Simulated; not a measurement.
**BNH6 (SMILES [BH3-][NH3+]): levels of theory compared**

We compute a comparison of 6 runs (HF/def2-TZVP, SVWN5/def2-TZVP, wB97M-V/def2-TZVP, wB97X/def2-TZVP, RPA@PBE0/def2-TZVP, CCSD/def2-TZVP) of BNH6. 

Program for the calculation: unnamed code.

51 further runs of the same task are left out: 51 set aside as unsound or not needed.

## Step 1: Starting point

The species is BNH6 (8 atoms), meant as a singlet with charge 0. SMILES: `[BH3-][NH3+]`. The B1–H3 distance was set to 1.818 Å, away from the relaxed value. At this shape a bond of the SMILES string is far longer than usual.

Bond lengths: B1–N2 1.639 Å, B1–H4 1.212 Å, B1–H5 1.212 Å, N2–H6 1.015 Å, N2–H7 1.015 Å, N2–H8 1.015 Å. Angles: B1–N2–H6 110.9°, B1–N2–H7 110.9°, B1–N2–H8 110.9°, N2–B1–H4 105.3°, N2–B1–H5 105.3°, H6–N2–H7 108.0°, H6–N2–H8 108.0°, H7–N2–H8 108.0°, H4–B1–H5 113.3°.

## Step 2: A single-point energy at HF/def2-TZVP (run 1)

File run.yaml:

```yaml
crystal:
  periodic: [false, false, false]
  atoms:
    - symbol: B
      position_ang: [-0.247846, 0.740367, -0.422624]
    - symbol: N
      position_ang: [0.149954, 0.234467, 1.084476]
    - symbol: H
      position_ang: [-0.078200, -0.728400, -1.481000]
    - symbol: H
      position_ang: [-1.389146, 1.139267, -0.334424]
    - symbol: H
      position_ang: [0.547854, 1.616167, -0.685624]
    - symbol: H
      position_ang: [0.084254, 0.996567, 1.751476]
    - symbol: H
      position_ang: [1.100054, -0.121733, 1.108076]
    - symbol: H
      position_ang: [-0.470546, -0.506933, 1.393276]
basis:
  gaussian: {orbitals: def2-TZVP}
hamiltonian: {xc: hf}
accuracy: high
output: {orbitals: {seedname: orbitals}}
```

On the command line:

```bash
$ dft run run.yaml --threads 1 --pin off --max-ram 3480MiB --events-out events.jsonl --progress --plain --runs-dir runs
```

Log:

```text
Warning: RAYON_NUM_THREADS=1 ignored (pool sized by the plan → 1); use --threads N
Functional definition: HF
  name "HF"
  exchange = exact_x
  correlation = 0
1881 factors; integrals over basis functions are off by at most 3.8e-9 eV
mean field evaluation 1: about -2245.5379 eV, gradient 2.6e1 eV
mean field evaluation 2: about -2245.5381 eV, gradient 2.6e1 eV
mean field evaluation 4: about -2247.3591 eV, gradient 2.8e0 eV
mean field evaluation 8: about -2247.3869 eV, gradient 8.5e-5 eV
mean field -2247.38686400 eV, -82.5899439184 hartree, gradient 2.1e-8 eV, S^2 0.000000; 0 other end points of the search recorded, 0 dependent functions left out
reference -2247.38686400 eV, -82.5899439184 hartree; 9, 9 occupied and 89, 89 virtual orbitals, 1881 factors
Total energy: -2247.38686400 eV, -82.5899439184 hartree
```

Wall time 1.7 s (1 thread of Arm Neoverse V2, shared host); peak memory 0.21 GiB.

## Step 3: A single-point energy at SVWN5/def2-TZVP (run 2)

File run.yaml:

```yaml
crystal:
  periodic: [false, false, false]
  atoms:
    - {symbol: B, position_ang: [-0.247846, 0.740367, -0.422624]}
    - {symbol: N, position_ang: [0.149954, 0.234467, 1.084476]}
    - {symbol: H, position_ang: [-0.078200, -0.728400, -1.481000]}
    - {symbol: H, position_ang: [-1.389146, 1.139267, -0.334424]}
    - {symbol: H, position_ang: [0.547854, 1.616167, -0.685624]}
    - {symbol: H, position_ang: [0.084254, 0.996567, 1.751476]}
    - {symbol: H, position_ang: [1.100054, -0.121733, 1.108076]}
    - {symbol: H, position_ang: [-0.470546, -0.506933, 1.393276]}
basis:
  gaussian: {orbitals: def2-TZVP}
hamiltonian: {xc: {name: SVWN5}}
accuracy: high
output: {orbitals: {seedname: orbitals}}
```

On the command line:

```bash
$ dft run run.yaml --threads 1 --pin off --max-ram 3480MiB --events-out events.jsonl --progress --plain --runs-dir runs
```

Log:

```text
Warning: RAYON_NUM_THREADS=1 ignored (pool sized by the plan → 1); use --threads N
Functional definition: SVWN5
  name "SVWN5"
  exchange = slater_x
  correlation = vwn5_c
1881 factors; integrals over basis functions are off by at most 3.8e-9 eV
mean field evaluation 1: about -2232.8224 eV, gradient 6.5e1 eV
mean field evaluation 2: about -2214.8963 eV, gradient 1.0e2 eV
mean field evaluation 4: about -2241.9767 eV, gradient 4.1e0 eV
mean field evaluation 8: about -2242.0224 eV, gradient 2.3e-1 eV
mean field evaluation 16: about -2242.0227 eV, gradient 6.6e-6 eV
mean field -2242.02265697 eV, -82.3928129462 hartree, gradient 3.0e-8 eV, S^2 0.000000; 0 other end points of the search recorded, 0 dependent functions left out
reference -2242.02266056 eV, -82.3928130782 hartree; 9, 9 occupied and 89, 89 virtual orbitals, 1881 factors
Total energy: -2242.02266056 eV, -82.3928130782 hartree
```

It took 2.6 s on 1 thread of Arm Neoverse V2, shared host; peak memory 0.22 GiB.

Runs 3 to 5 aren't shown in full; the table further down has their settings and results.

## Step 4: A single-point energy at CCSD/def2-TZVP (run 6)

File input.yaml:

```yaml
crystal:
  periodic: [false, false, false]
  atoms:
    - {symbol: B, position_ang: [-0.247846, 0.740367, -0.422624]}
    - {symbol: N, position_ang: [0.149954, 0.234467, 1.084476]}
    - {symbol: H, position_ang: [-0.078200, -0.728400, -1.481000]}
    - {symbol: H, position_ang: [-1.389146, 1.139267, -0.334424]}
    - {symbol: H, position_ang: [0.547854, 1.616167, -0.685624]}
    - {symbol: H, position_ang: [0.084254, 0.996567, 1.751476]}
    - {symbol: H, position_ang: [1.100054, -0.121733, 1.108076]}
    - {symbol: H, position_ang: [-0.470546, -0.506933, 1.393276]}
basis:
  gaussian: {orbitals: def2-TZVP}
correlation: {method: ccsd, frozen_orbitals: {B: 1, H: 0, "N": 1}}
accuracy: high
scf: {omitted_lower_state_checks: [cluster_reference, increment]}
```

On the command line:

```bash
$ dft run input.yaml --threads 1 --pin off --max-ram 3480MiB --events-out events.jsonl --progress --plain --runs-dir runs
```

Log:

```text
Warning: RAYON_NUM_THREADS=1 ignored (pool sized by the plan → 1); use --threads N
[... 4 set-up lines as earlier in the session ...]
these checks for a lower state are left out or cut short: cluster_reference, increment
1881 factors; integrals over basis functions are off by at most 3.8e-9 eV
mean field evaluation 1: about -2245.5379 eV, gradient 2.6e1 eV
mean field evaluation 2: about -2245.5381 eV, gradient 2.6e1 eV
mean field evaluation 4: about -2247.3591 eV, gradient 2.8e0 eV
mean field evaluation 8: about -2247.3869 eV, gradient 8.5e-5 eV
mean field -2247.38686400 eV, -82.5899439184 hartree, gradient 2.1e-8 eV, S^2 0.000000; 0 other end points of the search recorded, 0 dependent functions left out
2 core orbitals not correlated: weight in the atoms' cores, before any rotation towards them, 1.000 or more for the frozen orbitals, at most 0.000 for the correlated occupied ones
reference -2247.38686400 eV, -82.5899439184 hartree; 7, 7 occupied and 89, 89 virtual orbitals, 1881 factors
second order -9.49798729 eV of doubles, -0.00000000 eV of singles
cycle   1  -10.11850298 eV  change   -6.2e-1 eV  update   7.4e-2
cycle   2  -10.45649572 eV  change   -3.4e-1 eV  update   2.6e-2
cycle   3  -10.49922575 eV  change   -4.3e-2 eV  update   1.1e-2
cycle   4  -10.49350858 eV  change    5.7e-3 eV  update   3.3e-3
cycle   5  -10.49341905 eV  change    9.0e-5 eV  update   9.1e-4
cycle   6  -10.49305048 eV  change    3.7e-4 eV  update   3.0e-4
cycle   7  -10.49296026 eV  change    9.0e-5 eV  update   9.8e-5
cycle   8  -10.49299756 eV  change   -3.7e-5 eV  update   4.1e-5
cycle   9  -10.49299838 eV  change   -8.2e-7 eV  update   1.4e-5
cycle  10  -10.49299640 eV  change    2.0e-6 eV  update   4.7e-6
cycle  11  -10.49299943 eV  change   -3.0e-6 eV  update   1.3e-6
cycle  12  -10.49299917 eV  change    2.7e-7 eV  update   4.6e-7
cycle  13  -10.49299958 eV  change   -4.2e-7 eV  update   1.5e-7
cycle  14  -10.49299958 eV  change    8.9e-9 eV  update   6.0e-8
cycle  15  -10.49299956 eV  change    1.1e-8 eV  update   2.9e-8
cycle  16  -10.49299954 eV  change    2.7e-8 eV  update   1.9e-8
cycle  17  -10.49299972 eV  change   -1.9e-7 eV  update   1.1e-7
cycle  18  -10.49299975 eV  change   -3.1e-8 eV  update   2.6e-8
cycle  19  -10.49299977 eV  change   -1.1e-8 eV  update   7.4e-9
cycle  20  -10.49299977 eV  change   -1.9e-9 eV  update   2.5e-9
cycle  21  -10.49299977 eV  change  -6.8e-10 eV  update  8.8e-10
Total energy: -2257.87986377 eV, -82.9755545475 hartree
Checks for a lower state left out: cluster_reference, increment
```

Run time: 9.3 s. Hardware: 1 thread of Arm Neoverse V2, shared host; peak memory 0.74 GiB.

## Step 5: All runs side by side

```
run               level  frozen core orbitals  energy (Eh)  HOMO energy (eV)  LUMO energy (eV)  HOMO–LUMO gap (eV)  wall time
  1        HF/def2-TZVP                     –   -82.589944             -9.14              2.34               11.49      1.7 s
  2     SVWN5/def2-TZVP                     –   -82.392813             -5.47             -1.09                4.38      2.6 s
  3   wB97M-V/def2-TZVP                     –   -83.123068             -8.68              1.21                9.89       29 s
  4     wB97X/def2-TZVP                     –   -83.160349             -8.92              1.91               10.83       15 s
  5  RPA@PBE0/def2-TZVP                     2   -83.141048                 –                 –                   –      7.2 s
  6      CCSD/def2-TZVP                     2   -82.975555                 –                 –                   –      9.3 s
```

## Step 6: What came out

```
                                          quantity         value
                               run 6: total energy  -82.97555 Eh
run 6: correlation energy (2 core orbitals frozen)    -385.6 mEh
                              run 6: T1 diagnostic         0.014
```

In words: Over runs 1, 2, 3, 4 the HOMO–LUMO gap runs from 4.38 eV (SVWN5/def2-TZVP) to 11.49 eV (HF/def2-TZVP). Exact exchange widens orbital gaps. Totals of different functionals can't be ranked against each other. All runs together took 64 s, the longest 29 s.
